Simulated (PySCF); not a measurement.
# PBE/STO-3G run of AlH2F (SMILES [H][Al]([H])[F])

What is the vertical singlet–triplet gap of AlH2F at PBE/STO-3G? 

Program for the calculation: PySCF 2.14.0.

9 further runs of the same task are left out: 9 set aside as unsound or not needed.

### Step 1. The structure to begin with

AlH2F: 4 atoms, total charge 0, spin state singlet. As SMILES, `[H][Al]([H])[F]`. Geometry: a GFN2-xTB relaxation, a rough one for these elements and not checked as a minimum.

Bond lengths: Al1–F4 1.642 Å, Al1–H2 1.528 Å, Al1–H3 1.528 Å. Angles: H2–Al1–F4 119.2°, H3–Al1–F4 119.2°, H2–Al1–H3 121.7°.

### Step 2. The energy at PBE/STO-3G

run.py reads:

```python
from pyscf import gto, dft

mol = gto.M(
    atom='''
Al   0.019600   0.032680   0.000940
H    1.546910  -0.017870   0.014080
H   -0.738990   1.358820  -0.019420
F   -0.827520  -1.373630   0.004400
''',
    max_memory=1860,
    charge=0,
    verbose=4,
    basis='sto-3g',
)

mf = dft.RKS(mol)
mf.xc = 'pbe'
mf.grids.level = 5
mf.conv_tol = 1e-10
mf.kernel()
if not mf.converged:
    mf = mf.newton().run(mf.mo_coeff, mf.mo_occ)

e_tot = mf.e_tot
print('E = %.10f Eh' % e_tot)
```

Command:

```
$ OMP_NUM_THREADS=1 python run.py
```

What it wrote:

```text
PySCF version 2.14.0

[INPUT] num. atoms = 4
[INPUT] num. electrons = 24
[INPUT] charge = 0
[INPUT] spin (= nelec alpha-beta = 2S) = 0
[INPUT] symmetry False subgroup None
[INPUT] Mole.unit = angstrom
[INPUT] Symbol           X                Y                Z      unit          X                Y                Z       unit  Magmom
[INPUT]  1 Al     0.019600000000   0.032680000000   0.000940000000 AA    0.037038632041   0.061756249751   0.001776342557 Bohr   0.0
[INPUT]  2 H      1.546910000000  -0.017870000000   0.014080000000 AA    2.923236239351  -0.033769405846   0.026607343834 Bohr   0.0
[INPUT]  3 H     -0.738990000000   1.358820000000  -0.019420000000 AA   -1.396488708792   2.567797652581  -0.036698481339 Bohr   0.0
[INPUT]  4 F     -0.827520000000  -1.373630000000   0.004400000000 AA   -1.563786162600  -2.595784496486   0.008314794948 Bohr   0.0

[... 61 lines left out ...]
converged SCF energy = -338.857737635733
E = -338.8577376357 Eh
```

Wall time 1.9 s (1 thread of Arm Neoverse V2, shared host); peak memory 0.18 GiB.

### Step 3. The triplet, same level

job.py reads:

```python
from pyscf import gto, dft

mol = gto.M(
    atom=[
    ('Al', (0.019600, 0.032680, 0.000940)),
    ('H', (1.546910, -0.017870, 0.014080)),
    ('H', (-0.738990, 1.358820, -0.019420)),
    ('F', (-0.827520, -1.373630, 0.004400)),
],
    basis='sto-3g',
    spin=2,
    verbose=3,
    max_memory=1860,
)

calc0 = dft.UKS(mol, xc='pbe')
calc0.conv_tol = 1e-10
calc0.grids.level = 5
calc0.kernel()
if not calc0.converged:
    calc0 = calc0.newton().run(calc0.mo_coeff, calc0.mo_occ)

etot = calc0.e_tot
print('E(%s) = %.9f' % ('PBE', etot))
```

Command:

```
$ OMP_NUM_THREADS=1 python job.py
```

What it wrote:

```text
WARN: HOMO 0.0331896969983813 >= LUMO -0.318668176696961

WARN: HOMO 0.201684607417071 >= LUMO 0.155066812545163

WARN: HOMO 0.157925778902082 >= LUMO 0.000110842964436975

WARN: HOMO 0.142971549540265 >= LUMO -0.0932786521331312

WARN: HOMO 0.143408502521733 >= LUMO -0.11983819360125

WARN: HOMO 0.14905997286121 >= LUMO -0.125703723542368

WARN: HOMO 0.147781882291484 >= LUMO -0.127276940477868

WARN: HOMO 0.147827329411801 >= LUMO -0.123837822988058

WARN: HOMO 0.147281143694895 >= LUMO -0.128065097175317

WARN: HOMO 0.146600780291293 >= LUMO -0.135591550899453

WARN: HOMO 0.14694963874759 >= LUMO -0.134463411303412

WARN: HOMO 0.146954966443039 >= LUMO -0.134547226509511

WARN: HOMO 0.146959345337672 >= LUMO -0.134634095680396

WARN: HOMO 0.146964284783994 >= LUMO -0.134560555687862

WARN: HOMO 0.146968050057197 >= LUMO -0.134560776653994

WARN: HOMO 0.146967907985261 >= LUMO -0.134559675425587

WARN: HOMO 0.146967968241671 >= LUMO -0.134559640199539

WARN: HOMO 0.146967964266762 >= LUMO -0.134559685069834

converged SCF energy = -338.599604892878  <S^2> = 2.0006106  2S+1 = 3.000407
E(PBE) = -338.599604893
```

It took 4.2 s on 1 thread of Arm Neoverse V2, shared host; peak memory 0.19 GiB.

### Step 4. Summary of results

At PBE/STO-3G:

| quantity | value |
| --- | --- |
| singlet: total energy | -338.85774 Eh |
| singlet: dipole moment | 0.10 D |
| singlet: HOMO energy | -2.43 eV |
| singlet: LUMO energy | 3.87 eV |
| singlet: HOMO–LUMO gap | 6.29 eV |
| triplet: total energy | -338.59960 Eh |
| triplet: dipole moment | 0.57 D |
| triplet: ⟨S²⟩ | 2.001 |
| vertical energy of the triplet above the singlet | 7.024 eV |

**Reading.** At this shape the triplet lies 7.02 eV (678 kJ/mol) above the singlet. In a minimal basis such a difference can be off by several eV, whatever the method.
